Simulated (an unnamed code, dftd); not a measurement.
Reaction: C2H6O (methoxymethane, SMILES COC) → C2H6O (ethanol, SMILES CCO)
Each species at its own B3LYP-D3(BJ)/def2-TZVP minimum (unnamed code), one conformer.

Wanted: isomerisation energy (enthalpy at 298 K, B3LYP-D3(BJ) rigid-rotor harmonic-oscillator terms), in kcal/mol. Radicals and triplets start from unrestricted determinants; spin-orbit coupling is neglected. Correlated methods leave the cores frozen. Rows without X2C or -DK are non-relativistic. CBS(X,Y): correlation extrapolated as X^-3, Hartree-Fock from the larger set. A bracket is a step between two methods taken in the basis named. Functionals run without relativity, which enters their misses. Double hybrids freeze cores in their MP2 part. 'core' is core correlation in cc-pwCVTZ, 'X2C' scalar relativity in cc-pVTZ-DK, both at CCSD(T).

```json
[
 {"level": "HF/cc-pVDZ", "program": "unnamed code", "isomerisation energy (kcal/mol)": "-10.0"},
 {"level": "HF/cc-pVTZ", "program": "unnamed code", "isomerisation energy (kcal/mol)": "-10.1"},
 {"level": "CAM-B3LYP-D3(BJ)/def2-TZVPD", "program": "unnamed code + dftd3", "isomerisation energy (kcal/mol)": "-10.6"},
 {"level": "B2GP-PLYP-D4/def2-TZVPD", "program": "unnamed code + dftd4", "isomerisation energy (kcal/mol)": "___"},
 {"level": "CCSDT(Q)/cc-pVDZ", "program": "unnamed code", "isomerisation energy (kcal/mol)": "-10.4"},
 {"level": "CCSD(T)/CBS(cc-pVTZ,cc-pVQZ) + [CCSDT(Q) - CCSD(T)]/cc-pVDZ + core + X2C", "program": "unnamed code", "isomerisation energy (kcal/mol)": "___"}
]
```

Problem. Fill in the missing entries.

Solution. 
- B2GP-PLYP-D4/def2-TZVPD, isomerisation energy (kcal/mol): -11.1
- CCSD(T)/CBS(cc-pVTZ,cc-pVQZ) + [CCSDT(Q) - CCSD(T)]/cc-pVDZ + core + X2C, isomerisation energy (kcal/mol): -12.3
